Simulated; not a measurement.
Cohesive energy of skutterudite CoSb3 at several levels of theory

No measured value is used here.

| level (code) | value (eV/atom) | cell (Å³/atom) |
|---|---|---|
| LDA | 4.65 | 22.14 |
| PBE | (withheld) | 23.68 |
| PBE-D4 | 3.97 | 22.82 |
| rVV10 | 3.77 | 24.44 |
| r²SCAN | 3.23 | 23.21 |
| r²SCAN-D4 | 3.41 | 22.94 |
| r²SCAN+rVV10 | (withheld) | 22.93 |
| PBE0 | 2.87 | 22.79 |

**Question.** What belongs in the gaps?

**Answer.** 
- PBE, value (eV/atom): 3.45
- r²SCAN+rVV10, value (eV/atom): 3.50

Free atoms are spin-polarised, in the lowest state found; at levels without +SOC their spin–orbit coupling is left out.  Density-functional levels without +SOC have no spin–orbit coupling, which shifts binding energies of heavy elements. PBE0: the free atom's electronic state is in doubt. Each level is taken at its own relaxed cell. Cutoffs and k meshes differ between the levels. The program's density-functional and Hartree–Fock values are scalar-relativistic unless marked +SOC, with PAW data made under PBE.
